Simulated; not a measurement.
Input file for the program: U-CCSD(T)/cc-pVTZ on FHO (SMILES OF), a point of a bond scan (R = 4.574 Å).

Input:
```yaml
crystal:
  periodic: [false, false, false]
  atoms:
    - {symbol: O, position_ang: [-0.59212445, 0.38933346, 0.00000000]}
    - {symbol: F, position_ang: [3.40850214, -1.82842590, 0.00000000]}
    - {symbol: H, position_ang: [-1.18564668, -0.38122069, 0.00000000]}
basis:
  gaussian:
    orbitals: cc-pVTZ
correlation: {method: ccsd_t, electrons: outside_noble_gas}
scf: {omitted_lower_state_checks: [cluster_reference]}
magnetization: {spin_polarized: true, initial_magnetization: 0}
```

Output:

```
WARN dft: RAYON_NUM_THREADS=2 ignored (pool sized by the plan → 2); use --threads N
Functional definition: HF
these checks for a lower state are left out or cut short: cluster_reference
integrals: 0.07 GiB planned
446 factors; integrals over basis functions are off by at most 7.6e-4 eV
mean field: 0.11 GiB planned
mean field evaluation 1: about -4741.4437 eV, gradient 3.5e1 eV
mean field evaluation 2: about -4741.4438 eV, gradient 3.5e1 eV
mean field evaluation 4: about -4743.8968 eV, gradient 2.3e1 eV
mean field evaluation 8: about -4723.4402 eV, gradient 6.7e1 eV
mean field evaluation 16: about -4747.7927 eV, gradient 6.5e-3 eV
mean field evaluation 32: about -4757.2203 eV, gradient 1.3e-1 eV
mean field evaluation 64: about -4757.2264 eV, gradient 5.2e-3 eV
mean field evaluation 96: about -4757.2202 eV, gradient 4.0e-2 eV
mean field evaluation 128: about -4757.2251 eV, gradient 1.9e-2 eV
mean field evaluation 160: about -4757.2232 eV, gradient 8.5e-2 eV
mean field evaluation 192: about -4757.2257 eV, gradient 3.0e-2 eV
mean field evaluation 224: about -4757.2247 eV, gradient 2.1e-4 eV
mean field evaluation 256: about -4757.2202 eV, gradient 1.9e-5 eV
mean field evaluation 288: about -4757.2220 eV, gradient 2.3e-3 eV
mean field evaluation 320: about -4724.6503 eV, gradient 6.5e1 eV
mean field -4757.22637837 eV, -174.8248448412 hartree, gradient 2.6e-6 eV, S^2 1.009503; 19 other end points of the search recorded, 0 dependent functions left out
2 core orbitals not correlated
reference -4757.22637837 eV, -174.8248448412 hartree; 7, 7 occupied and 65, 65 virtual orbitals, 446 factors
second order -10.87319904 eV of doubles, -0.00000000 eV of singles
coupled cluster: 0.25 GiB planned
cycle   1  -11.34864376 eV  change   -4.8e-1 eV  update   3.9e-2
cycle   2  -11.53734397 eV  change   -1.9e-1 eV  update   1.3e-2
cycle   3  -11.55763361 eV  change   -2.0e-2 eV  update   4.5e-3
cycle   4  -11.55629263 eV  change    1.3e-3 eV  update   1.8e-3
cycle   5  -11.55718299 eV  change   -8.9e-4 eV  update   6.7e-4
cycle   6  -11.55749096 eV  change   -3.1e-4 eV  update   2.4e-4
cycle   7  -11.55748194 eV  change    9.0e-6 eV  update   9.9e-5
cycle   8  -11.55746348 eV  change    1.8e-5 eV  update   4.7e-5
cycle   9  -11.55746175 eV  change    1.7e-6 eV  update   1.7e-5
coupled cluster: 0.25 GiB planned
perturbative correction -0.23651694 eV, -0.0086918372 hartree
Total energy: -4769.02035706 eV, -175.2582655638 hartree
Checks for a lower state left out: cluster_reference
```

The calculation finished and met its thresholds. Its determinant has ⟨S²⟩ = 1.01, a mixture of spin states.

Cost: around 16 core-seconds (rough).
